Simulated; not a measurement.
# triplet C6H14 at 6 levels

We compute a comparison of 6 runs (UHF/6-31G*, UB3LYP/6-31G*, UBLYP/6-31G*, USVWN5/6-31G*, UMP2/6-31G*, UCCSD(T)/6-31G*) of triplet C6H14. 

The calculation is run with an electronic-structure code.

21 further runs of the same task are left out: 1 that didn't finish, 20 set aside as unsound or not needed. Runs told in other sessions of the task aren't counted.

### 1 Starting point

C6H14: 20 atoms, total charge 0, spin state triplet. As SMILES of the parent species, `CCC(C)CC`. The coordinates come from a PBE0-D4/def2-TZVP relaxation. This is one conformer, not always the lowest. That shape belongs to the parent species and isn't relaxed for this state.

Some bond lengths: C1–C2 1.521 Å, C2–C3 1.531 Å, C3–C4 1.523 Å, C3–C5 1.528 Å, C5–C6 1.520 Å, C1–H7 1.092 Å, C1–H8 1.092 Å, C1–H9 1.093 Å, C2–H10 1.096 Å, C2–H11 1.096 Å, C3–H12 1.099 Å, C4–H13 1.092 Å, C4–H14 1.093 Å, C4–H15 1.094 Å, C5–H16 1.096 Å, C5–H17 1.096 Å. Some angles: C1–C2–C3 115.6°, C2–C3–C4 111.8°, C2–C3–C5 111.8°, C4–C3–C5 112.1°, C3–C5–C6 114.2°, C1–C2–H10 109.0°, C1–C2–H11 109.0°, C3–C2–H10 108.4°, C3–C2–H11 108.4°, C2–C1–H7 111.8°.

### 2 A single-point energy at UHF/6-31G(d) (spherical functions) (run 1)

job.yaml reads:

```yaml
crystal:
  periodic: [false, false, false]
  atoms:
    - {symbol: C, position_ang: [1.125630, 1.078610, -1.669680]}
    - {symbol: C, position_ang: [1.464920, 0.572810, -0.275730]}
    - {symbol: C, position_ang: [0.387480, -0.281410, 0.397620]}
    - {symbol: C, position_ang: [0.126460, -1.571640, -0.369230]}
    - {symbol: C, position_ang: [-0.894960, 0.511770, 0.642950]}
    - {symbol: C, position_ang: [-1.897940, -0.190030, 1.543490]}
    - {symbol: H, position_ang: [0.238600, 1.716340, -1.665820]}
    - {symbol: H, position_ang: [1.949530, 1.670050, -2.075590]}
    - {symbol: H, position_ang: [0.941440, 0.257290, -2.366290]}
    - {symbol: H, position_ang: [1.681880, 1.429700, 0.372280]}
    - {symbol: H, position_ang: [2.390230, -0.012470, -0.324030]}
    - {symbol: H, position_ang: [0.785680, -0.559490, 1.383310]}
    - {symbol: H, position_ang: [-0.518720, -2.250110, 0.192190]}
    - {symbol: H, position_ang: [1.060620, -2.101830, -0.573730]}
    - {symbol: H, position_ang: [-0.361430, -1.374220, -1.328030]}
    - {symbol: H, position_ang: [-1.370520, 0.742100, -0.317140]}
    - {symbol: H, position_ang: [-0.627310, 1.476880, 1.088920]}
    - {symbol: H, position_ang: [-2.271080, -1.113650, 1.095320]}
    - {symbol: H, position_ang: [-1.447820, -0.447930, 2.506780]}
    - {symbol: H, position_ang: [-2.762700, 0.447230, 1.742430]}
basis:
  gaussian:
    orbitals: 6-31G_st_-spherical.json
magnetization:
  spin_polarized: true
  initial_magnetization: 2
hamiltonian:
  xc: hf
accuracy: high
output: {orbitals: {seedname: orbitals}}
```

The basis set 6-31G* is read from a file made from the Basis Set Exchange's data (not shown).

On the command line:

```console
$ dft run job.yaml --threads 1 --pin off --max-ram 3480MiB --events-out events.jsonl --progress --plain --runs-dir runs
```

Output:

```text
Warning: RAYON_NUM_THREADS=1 ignored (pool sized by the plan → 1); use --threads N
Functional definition: HF
  name "HF"
  exchange = exact_x
  correlation = 0
2989 factors; integrals over basis functions are off by at most 3.3e-9 eV
mean field evaluation 1: about -6389.3206 eV, gradient 2.3e1 eV
mean field evaluation 2: about -6389.3167 eV, gradient 2.3e1 eV
mean field evaluation 4: about -6392.8997 eV, gradient 3.4e0 eV
mean field evaluation 8: about -6393.3577 eV, gradient 7.4e-1 eV
mean field evaluation 16: about -6393.4591 eV, gradient 2.5e-1 eV
mean field evaluation 32: about -6393.3124 eV, gradient 9.5e-1 eV
mean field evaluation 64: about -6393.2095 eV, gradient 3.2e-1 eV
mean field evaluation 96: about -6393.4562 eV, gradient 2.5e-1 eV
mean field -6394.19674293 eV, -234.9823961605 hartree, gradient 2.3e-8 eV, S^2 2.009857; 3 other end points of the search recorded, 0 dependent functions left out
reference -6394.19674293 eV, -234.9823961605 hartree; 26, 24 occupied and 86, 88 virtual orbitals, 2989 factors
Total energy: -6394.19674293 eV, -234.9823961605 hartree
```

Run time: 32 s. Hardware: 1 thread of Arm Neoverse V1, shared host; peak memory 0.55 GiB.

### 3 A single-point energy at UB3LYP/6-31G(d) (spherical functions) (run 2)

input.yaml reads:

```yaml
crystal:
  periodic: [false, false, false]
  atoms:
    - {symbol: C, position_ang: [1.125630, 1.078610, -1.669680]}
    - {symbol: C, position_ang: [1.464920, 0.572810, -0.275730]}
    - {symbol: C, position_ang: [0.387480, -0.281410, 0.397620]}
    - {symbol: C, position_ang: [0.126460, -1.571640, -0.369230]}
    - {symbol: C, position_ang: [-0.894960, 0.511770, 0.642950]}
    - {symbol: C, position_ang: [-1.897940, -0.190030, 1.543490]}
    - {symbol: H, position_ang: [0.238600, 1.716340, -1.665820]}
    - {symbol: H, position_ang: [1.949530, 1.670050, -2.075590]}
    - {symbol: H, position_ang: [0.941440, 0.257290, -2.366290]}
    - {symbol: H, position_ang: [1.681880, 1.429700, 0.372280]}
    - {symbol: H, position_ang: [2.390230, -0.012470, -0.324030]}
    - {symbol: H, position_ang: [0.785680, -0.559490, 1.383310]}
    - {symbol: H, position_ang: [-0.518720, -2.250110, 0.192190]}
    - {symbol: H, position_ang: [1.060620, -2.101830, -0.573730]}
    - {symbol: H, position_ang: [-0.361430, -1.374220, -1.328030]}
    - {symbol: H, position_ang: [-1.370520, 0.742100, -0.317140]}
    - {symbol: H, position_ang: [-0.627310, 1.476880, 1.088920]}
    - {symbol: H, position_ang: [-2.271080, -1.113650, 1.095320]}
    - {symbol: H, position_ang: [-1.447820, -0.447930, 2.506780]}
    - {symbol: H, position_ang: [-2.762700, 0.447230, 1.742430]}
basis:
  gaussian:
    orbitals: 6-31G_st_-spherical.json
total_charge: 0
magnetization:
  spin_polarized: true
  initial_magnetization: 2
hamiltonian:
  xc: {name: B3LYP}
accuracy: high
output:
  orbitals: {seedname: orbitals}
```

The basis set 6-31G* is read from a file made from the Basis Set Exchange's data (not shown).

On the command line:

```console
$ dft run input.yaml --threads 1 --pin off --max-ram 3480MiB --events-out events.jsonl --progress --plain --runs-dir runs
```

Output, shortened:

```text
Warning: RAYON_NUM_THREADS=1 ignored (pool sized by the plan → 1); use --threads N
Functional definition: B3LYP
  name "B3LYP"
[...]
2989 factors; integrals over basis functions are off by at most 3.3e-9 eV
[...]
mean field -6441.82438959 eV, -236.7326798922 hartree, gradient 9.5e-8 eV, S^2 2.002643; 9 other end points of the search recorded, 0 dependent functions left out
reference -6441.82443688 eV, -236.7326816301 hartree; 26, 24 occupied and 86, 88 virtual orbitals, 2989 factors
Total energy: -6441.82443688 eV, -236.7326816301 hartree
```

Wall time 2.2 min (1 thread of Arm Neoverse V1, shared host); peak memory 0.75 GiB.

Runs 3 to 5 aren't shown in full; the table further down has their settings and results.

### 4 The energy at UCCSD(T)/6-31G(d) (spherical functions) (run 6)

molecule.yaml reads:

```yaml
crystal:
  periodic: [false, false, false]
  atoms:
    - {symbol: C, position_ang: [1.125630, 1.078610, -1.669680]}
    - {symbol: C, position_ang: [1.464920, 0.572810, -0.275730]}
    - {symbol: C, position_ang: [0.387480, -0.281410, 0.397620]}
    - {symbol: C, position_ang: [0.126460, -1.571640, -0.369230]}
    - {symbol: C, position_ang: [-0.894960, 0.511770, 0.642950]}
    - {symbol: C, position_ang: [-1.897940, -0.190030, 1.543490]}
    - {symbol: H, position_ang: [0.238600, 1.716340, -1.665820]}
    - {symbol: H, position_ang: [1.949530, 1.670050, -2.075590]}
    - {symbol: H, position_ang: [0.941440, 0.257290, -2.366290]}
    - {symbol: H, position_ang: [1.681880, 1.429700, 0.372280]}
    - {symbol: H, position_ang: [2.390230, -0.012470, -0.324030]}
    - {symbol: H, position_ang: [0.785680, -0.559490, 1.383310]}
    - {symbol: H, position_ang: [-0.518720, -2.250110, 0.192190]}
    - {symbol: H, position_ang: [1.060620, -2.101830, -0.573730]}
    - {symbol: H, position_ang: [-0.361430, -1.374220, -1.328030]}
    - {symbol: H, position_ang: [-1.370520, 0.742100, -0.317140]}
    - {symbol: H, position_ang: [-0.627310, 1.476880, 1.088920]}
    - {symbol: H, position_ang: [-2.271080, -1.113650, 1.095320]}
    - {symbol: H, position_ang: [-1.447820, -0.447930, 2.506780]}
    - {symbol: H, position_ang: [-2.762700, 0.447230, 1.742430]}
basis:
  gaussian: {orbitals: 6-31G_st_-spherical.json}
magnetization: {spin_polarized: true, initial_magnetization: 2}
correlation: {method: ccsd_t, frozen_orbitals: {C: 1, H: 0}}
accuracy: high
scf: {omitted_lower_state_checks: [cluster_reference, increment]}
```

The basis set 6-31G* is read from a file made from the Basis Set Exchange's data (not shown).

On the command line:

```console
$ dft run molecule.yaml --threads 1 --pin off --max-ram 3480MiB --events-out events.jsonl --progress --plain --runs-dir runs
```

Output:

```text
Warning: RAYON_NUM_THREADS=1 ignored (pool sized by the plan → 1); use --threads N
[... 16 lines left out ...]
6 core orbitals not correlated: weight in the atoms' cores, before any rotation towards them, 1.000 or more for the frozen orbitals, at most 0.000 for the correlated occupied ones
[... 51 lines left out ...]
Total energy: -6418.56374156 eV, -235.8778668437 hartree
Checks for a lower state left out: cluster_reference, increment
```

Run time: 15 min. Hardware: 1 thread of Arm Neoverse V1, shared host; peak memory 2.9 GiB.

### 5 The series

| run | level | frozen core orbitals | energy (Eh) | ⟨S²⟩ | wall time |
| --- | --- | --- | --- | --- | --- |
| 1 | UHF/6-31G* (spherical functions) | – | -234.982396 | 2.010 | 32 s |
| 2 | UB3LYP/6-31G* (spherical functions) | – | -236.732682 | 2.003 | 2.2 min |
| 3 | UBLYP/6-31G* (spherical functions) | – | -236.574999 | 2.001 | 62 s |
| 4 | USVWN5/6-31G* (spherical functions) | – | -234.470584 | 2.001 | 33 s |
| 5 | UMP2/6-31G* (spherical functions) | 6 | -235.766152 | 2.010 | 1.7 min |
| 6 | UCCSD(T)/6-31G* (spherical functions) | 6 | -235.877867 | 2.010 | 15 min |

### 6 What came out

| quantity | value |
| --- | --- |
| run 6: total energy | -235.87787 Eh |
| run 6: correlation energy (6 core orbitals frozen) | -895.5 mEh |
| run 6: (T) correction | -28.42 mEh |
| run 6: ⟨S²⟩ of the reference determinant | 2.010 |
| run 6: T1 diagnostic | 0.031 |

Below the UHF energy at the same shape and in the same basis (6-31G*): UMP2 -783.8 mEh; UCCSD(T) -895.5 mEh. Totals of different functionals can't be ranked against each other. All runs together took 21 min, the longest 15 min.
